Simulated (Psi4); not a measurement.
# HF/STO-3G run of C2H2O (ethenone), part 2 of 2

Psi4 1.11. Earlier steps stand in the parts before.

## Step 3: The doublet cation: the energy at UHF/STO-3G

input.json

```json
{
  "schema_name": "qcschema_input",
  "schema_version": 1,
  "molecule": {
    "schema_name": "qcschema_molecule",
    "schema_version": 2,
    "symbols": ["C", "C", "O", "H", "H"],
    "geometry": [-0.68370291, 0.52723359, -0.51154886, 1.01157039, -0.81220429, 0.68502572, 2.51144602, -1.99744051, 1.7436503, -2.27541923, -0.41063749, -1.37779932, -0.46959694, 2.55377588, -0.6175625],
    "molecular_charge": 1,
    "molecular_multiplicity": 2,
    "fix_symmetry": "c1"
  },
  "driver": "energy",
  "model": {
    "method": "scf",
    "basis": "STO-3G"
  },
  "keywords": {
    "reference": "uhf",
    "puream": true,
    "e_convergence": 1e-09,
    "d_convergence": 1e-08,
    "scf_type": "pk",
    "maxiter": 100,
    "scf_properties": ["WIBERG_LOWDIN_INDICES", "MAYER_INDICES", "MULLIKEN_CHARGES"]
  }
}
```

On the command line:

```console
$ psi4 --qcschema input.json -n 1 --memory 1600MB
```

stdout:

```text
Psi4 1.11 release

   => Loading Basis Set <=

    Name: STO-3G
    Role: ORBITAL
    Keyword: BASIS

         ---------------------------------------------------------
                                   SCF
                              UHF Reference
                        1 Threads,   1525 MiB Core
         ---------------------------------------------------------

  ==> Geometry <==

    Molecular point group: c1
    Full point group: C1

    Geometry (in Bohr), charge = 1, multiplicity = 2:

       Center              X                  Y                   Z               Mass
    ------------   -----------------  -----------------  -----------------  -----------------
         C           -1.667700119332     1.317716425637    -1.177102503819    12.000000000000
         C            0.027573180668    -0.021721454363     0.019472076181    12.000000000000
         O            1.527448810668    -1.206957674363     1.078096656181    15.994914619570
         H           -3.259416439332     0.379845345637    -2.043352963819     1.007825032230
         H           -1.453594149332     3.344258715637    -1.283116143819     1.007825032230

  Running in c1 symmetry.

  Rotational constants: A =      9.46126  B =      0.34632  C =      0.33410 [cm^-1]
  Rotational constants: A = 283641.57893  B =  10382.56018  C =  10015.93193 [MHz]
  Nuclear repulsion =   58.789494032139807

  Charge       = 1
  Multiplicity = 2
  Electrons    = 21
  Nalpha       = 11
  Nbeta        = 10

  ==> Algorithm <==

  SCF Algorithm Type is PK.
  DIIS enabled.
  MOM disabled.
  Fractional occupation disabled.
  Guess Type is SAD.
  Energy threshold   = 1.00e-09
  Density threshold  = 1.00e-08
  Integral threshold = 1.00e-12

  ==> Primary Basis <==

  Basis Set: STO-3G
    Blend: STO-3G
    Number of shells: 11
    Number of basis functions: 17
    Number of Cartesian functions: 17
    Spherical Harmonics?: true
    Max angular momentum: 1

  ==> Integral Setup <==

  Using in-core PK algorithm.
   Calculation information:
      Number of atoms:                   5
      Number of AO shells:              11
      Number of primitives:             33
      Number of atomic orbitals:        17
      Number of basis functions:        17

      Integral cutoff                 1.00e-12
      Number of threads:                 1

  Performing in-core PK
  Using 23562 doubles for integral storage.
  We computed 2145 shell quartets total.
  Whereas there are 2211 unique shell quartets.

  ==> DiskJK: Disk-Based J/K Matrices <==

    J tasked:                  Yes
    K tasked:                  Yes
    wK tasked:                  No
    Memory [MiB]:             1144
    Schwarz Cutoff:          1E-12

  Minimum eigenvalue in the overlap matrix is 1.6836808322E-01.
  Reciprocal condition number of the overlap matrix is 7.7502776981E-02.
    Using symmetric orthogonalization.

  ==> Pre-Iterations <==

  SCF Guess: Superposition of Atomic Densities via on-the-fly atomic UHF (no occupation information).

   -------------------------
    Irrep   Nso     Nmo
   -------------------------
     A         17      17
   -------------------------
    Total      17      17
   -------------------------

  ==> Iterations <==

                        Total Energy        Delta E     RMS |[F,P]|

   @UHF iter SAD:  -147.99158082562153   -1.47992e+02   0.00000e+00
   @UHF iter   1:  -149.37538208464645   -1.38380e+00   2.44658e-02 DIIS/ADIIS
   @UHF iter   2:  -149.40990450729362   -3.45224e-02   2.29249e-02 DIIS/ADIIS
   @UHF iter   3:  -149.48604607923508   -7.61416e-02   2.88491e-03 DIIS/ADIIS
   @UHF iter   4:  -149.48980150849422   -3.75543e-03   1.60987e-03 DIIS/ADIIS
   @UHF iter   5:  -149.49265550499888   -2.85400e-03   1.12532e-03 DIIS/ADIIS
   @UHF iter   6:  -149.49459137372011   -1.93587e-03   8.14503e-04 DIIS/ADIIS
   @UHF iter   7:  -149.49604626403027   -1.45489e-03   3.68858e-04 DIIS/ADIIS
   @UHF iter   8:  -149.49624413510315   -1.97871e-04   1.90757e-04 DIIS/ADIIS
   @UHF iter   9:  -149.49629808147745   -5.39464e-05   1.19287e-04 DIIS/ADIIS
   @UHF iter  10:  -149.49632015465721   -2.20732e-05   7.22262e-05 DIIS
   @UHF iter  11:  -149.49632764135691   -7.48670e-06   5.51323e-05 DIIS
   @UHF iter  12:  -149.49633057495720   -2.93360e-06   3.36346e-05 DIIS
   @UHF iter  13:  -149.49633184688284   -1.27193e-06   1.58644e-05 DIIS
   @UHF iter  14:  -149.49633223594577   -3.89063e-07   5.29737e-07 DIIS
   @UHF iter  15:  -149.49633223592548    2.02931e-11   4.59858e-07 DIIS
   @UHF iter  16:  -149.49633223622084   -2.95358e-10   1.85992e-08 DIIS
   @UHF iter  17:  -149.49633223622112   -2.84217e-13   5.79261e-09 DIIS
  Energy and wave function converged.

  ==> Post-Iterations <==

   @Spin Contamination Metric:   1.863100774E-01
   @S^2 Expected:                7.500000000E-01
   @S^2 Observed:                9.363100774E-01
   @S   Expected:                5.000000000E-01
   @S   Observed:                5.000000000E-01

    Orbital Energies [Eh]
    ---------------------

    Alpha Occupied:

       1A    -20.920461     2A    -11.588348     3A    -11.450793
       4A     -1.864071     5A     -1.378656     6A     -1.061337
       7A     -1.015065     8A     -0.983826     9A     -0.967597
      10A     -0.880122    11A     -0.729687

    Alpha Virtual:

      12A     -0.101841    13A     -0.024895    14A      0.238206
      15A      0.370542    16A      0.474124    17A      0.895441

    Beta Occupied:

       1A    -20.896302     2A    -11.604734     3A    -11.427992
       4A     -1.782218     5A     -1.319324     6A     -1.020286
       7A     -0.956113     8A     -0.943375     9A     -0.870408
      10A     -0.824763

    Beta Virtual:

      11A     -0.184141    12A     -0.112262    13A      0.096877
      14A      0.252793    15A      0.393960    16A      0.486794
      17A      0.915514

    Final Occupation by Irrep:
              A
    DOCC [    10 ]
    SOCC [     1 ]
    NA   [    11 ]
    NB   [    10 ]

  @UHF Final Energy:  -149.49633223622112

   => Energetics <=

    Nuclear Repulsion Energy =             58.7894940321398067
    One-Electron Energy =                -312.0861751710575618
    Two-Electron Energy =                 103.8003489026966406
    Total Energy =                       -149.4963322362211215

  UHF NO Occupations:
  HONO-2 :    9  A 1.9763830
  HONO-1 :   10  A 1.9337682
  HONO-0 :   11  A 1.0000000
  LUNO+0 :   12  A 0.0662318
  LUNO+1 :   13  A 0.0236170
  LUNO+2 :   14  A 0.0026531
  LUNO+3 :   15  A 0.0015698

Computation Completed

Properties will be evaluated at   0.000000,   0.000000,   0.000000 [a0]

Properties computed using the SCF density matrix

 Multipole Moments:

 ------------------------------------------------------------------------------------
     Multipole            Electronic (a.u.)      Nuclear  (a.u.)        Total (a.u.)
 ------------------------------------------------------------------------------------

 L = 1.  Multiply by 2.5417464519 to convert [e a0] to [Debye]
 Dipole X            :          1.6541933           -2.3341817           -0.6799884
 Dipole Y            :         -1.3070465            1.8444125            0.5373660
 Dipole Z            :          1.1675403           -1.6474784           -0.4799382
 Magnitude           :                                                    0.9907003

 ------------------------------------------------------------------------------------
  Mulliken Charges: (a.u.)
   Center  Symbol    Alpha    Beta     Spin     Total
       1     C     3.50164  2.52553  0.97611 -0.02718
       2     C     2.44248  3.10802 -0.66554  0.44950
       3     O     4.36351  3.51608  0.84743  0.12041
       4     H     0.34618  0.42518 -0.07900  0.22864
       5     H     0.34618  0.42518 -0.07900  0.22863

   Total alpha = 11.00000, Total beta = 10.00000, Total charge =  1.00000

  Mayer Bond Indices:

  Total Bond Index:
  Irrep: 1 Size: 5 x 5

                 1                   2                   3                   4                   5

    1     0.00000000000000     1.38030095018658     0.08729894689961     0.90686332489493     0.90685831137637
    2     1.38030095018658     0.00000000000000     2.22523810167230     0.01593037342721     0.01593385903950
    3     0.08729894689961     2.22523810167230     0.00000000000000     0.01849619291152     0.01849901424302
    4     0.90686332489493     0.01593037342721     0.01849619291152     0.00000000000000     0.00019400545587
    5     0.90685831137637     0.01593385903950     0.01849901424302     0.00019400545587     0.00000000000000

  Alpha Contribution:
  Irrep: 1 Size: 5 x 5

                 1                   2                   3                   4                   5

    1     0.00000000000000     0.83665053326447     0.05437427774613     0.43448078111026     0.43447755101026
    2     0.83665053326447     0.00000000000000     0.88285014137057     0.01165274507504     0.01165474065269
    3     0.05437427774613     0.88285014137057     0.00000000000000     0.00635511532734     0.00635625148041
    4     0.43448078111026     0.01165274507504     0.00635511532734     0.00000000000000     0.00019172023735
    5     0.43447755101026     0.01165474065269     0.00635625148041     0.00019172023735     0.00000000000000

  Beta Contribution:
  Irrep: 1 Size: 5 x 5

                 1                   2                   3                   4                   5

    1     0.00000000000000     0.54365041692211     0.03292466915348     0.47238254378468     0.47238076036611
    2     0.54365041692211     0.00000000000000     1.34238796030173     0.00427762835217     0.00427911838681
    3     0.03292466915348     1.34238796030173     0.00000000000000     0.01214107758417     0.01214276276261
    4     0.47238254378468     0.00427762835217     0.01214107758417     0.00000000000000     0.00000228521851
    5     0.47238076036611     0.00427911838681     0.01214276276261     0.00000228521851     0.00000000000000

  Atomic Valences:

 #  #
 Irrep: 1
      1:    3.281321533357493
      2:    3.637403284325596
      3:    2.349532255726454
      4:    0.941483896689530
      5:    0.941485190114761

  Wiberg Bond Indices using Orthogonal Lowdin Orbitals:

  Total Bond Index:
  Irrep: 1 Size: 5 x 5

                 1                   2                   3                   4                   5

    1     0.00000000000000     1.41911989828690     0.09920490273083     0.93195779947649     0.93194986790836
    2     1.41911989828690     0.00000000000000     2.28010710200874     0.01548905204455     0.01549215996273
    3     0.09920490273083     2.28010710200874     0.00000000000000     0.02013147516576     0.02013437284739
    4     0.93195779947649     0.01548905204455     0.02013147516576     0.00000000000000     0.00177067017264
    5     0.93194986790836     0.01549215996273     0.02013437284739     0.00177067017264     0.00000000000000

  Alpha Contribution:
  Irrep: 1 Size: 5 x 5

                 1                   2                   3                   4                   5

    1     0.00000000000000     0.84501117781183     0.06010923304510     0.45613997010189     0.45613452490905
    2     0.84501117781183     0.00000000000000     0.92866410459795     0.01093084838346     0.01093292668067
    3     0.06010923304510     0.92866410459795     0.00000000000000     0.00718077670207     0.00718194652707
    4     0.45613997010189     0.01093084838346     0.00718077670207     0.00000000000000     0.00076412631341
    5     0.45613452490905     0.01093292668067     0.00718194652707     0.00076412631341     0.00000000000000

  Beta Contribution:
  Irrep: 1 Size: 5 x 5

                 1                   2                   3                   4                   5

    1     0.00000000000000     0.57410872047507     0.03909566968573     0.47581782937460     0.47581534299931
    2     0.57410872047507     0.00000000000000     1.35144299741079     0.00455820366109     0.00455923328207
    3     0.03909566968573     1.35144299741079     0.00000000000000     0.01295069846370     0.01295242632031
    4     0.47581782937460     0.00455820366109     0.01295069846370     0.00000000000000     0.00100654385923
    5     0.47581534299931     0.00455923328207     0.01295242632031     0.00100654385923     0.00000000000000

  Atomic Valences:

 #  #
 Irrep: 1
      1:    3.382232468402580
      2:    3.730208212302922
      3:    2.419577852752718
      4:    0.969348996859440
      5:    0.969347070891119

	total time  =          1 seconds =       0.02 minutes

    Psi4 run time: 0:00:01.42
```

The result, in JSON:

```text
{
 "driver": "energy",
 "model": {
  "method": "scf",
  "basis": "STO-3G"
 },
 "success": true,
 "return_result": -149.49633223622112,
 "properties": {
  "calcinfo_nbasis": 17,
  "calcinfo_nmo": 17,
  "calcinfo_nalpha": 11,
  "calcinfo_nbeta": 10,
  "calcinfo_natom": 5,
  "nuclear_repulsion_energy": 58.78949403213981,
  "return_energy": -149.49633223622112,
  "scf_one_electron_energy": -312.08617517105756,
  "scf_two_electron_energy": 103.80034890269664,
  "scf_dipole_moment": [-0.6799883872949288, 0.5373660003377125, -0.47993816099863396],
  "scf_total_energy": -149.49633223622112,
  "scf_iterations": 17
 }
}
```

It took 3.3 s on 1 thread of Intel Xeon Platinum 8259CL at 2.50GHz (Skylake/Cascade Lake), shared host; peak memory 0.18 GiB.

## Step 4: What came out

The summary covers parts 1 to 2.

Level: HF/STO-3G.

| quantity | value |
| --- | --- |
| singlet C2H2O: total energy | -149.72431 Eh |
| singlet C2H2O: dipole moment | 0.68 D |
| singlet C2H2O: HOMO energy | -7.42 eV |
| singlet C2H2O: LUMO energy | 7.30 eV |
| singlet C2H2O: HOMO–LUMO gap | 14.72 eV |
| singlet C2H2O: largest force on an atom | 3.903 eV/Å |
| doublet cation: total energy | -149.49633 Eh |
| doublet cation: HOMO energy (highest over α and β) | -19.86 eV |
| doublet cation: LUMO energy (lowest over α and β) | -5.01 eV |
| doublet cation: ⟨S²⟩ | 0.936 |
| vertical ionisation energy (to the doublet cation) | 6.204 eV |

What this shows: Removing an electron at fixed nuclei costs 6.20 eV (143 kcal/mol). The largest force (singlet C2H2O) is 3.90 eV/Å: the shape isn't a stationary point for this species at this level. −ε(HOMO) before ionisation, 7.42 eV, is 1.22 eV above this ionisation energy. In a minimal basis such a difference can be off by several eV, whatever the method. ⟨S²⟩ (doublet cation) is 0.94 where a pure doublet has 0.75: the reference is spin-contaminated. Mulliken charges (doublet cation) run from -0.03 on C1 to +0.45 on C2; they depend strongly on the basis.
